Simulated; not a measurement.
Rock-salt MgSe

Calculation: r²SCAN+SOC (PAW).

Run with plane-wave cutoff 560 eV, 10×10×10 k mesh, Fermi–Dirac smearing 0.01 eV, PAW data made under PBE.

Cell: measured lattice: a = 5.4600 Å, b = 5.4600 Å, c = 5.4600 Å, α = 90.00°, β = 90.00°, γ = 90.00°.

```yaml
band_gap: 2.35 eV (indirect)
smallest_direct_gap_on_the_k_points_sampled: 3.35 eV
```

Note: cell and atoms aren't relaxed at this level (pressure 0.5 GPa).

Computed values are for the static lattice.
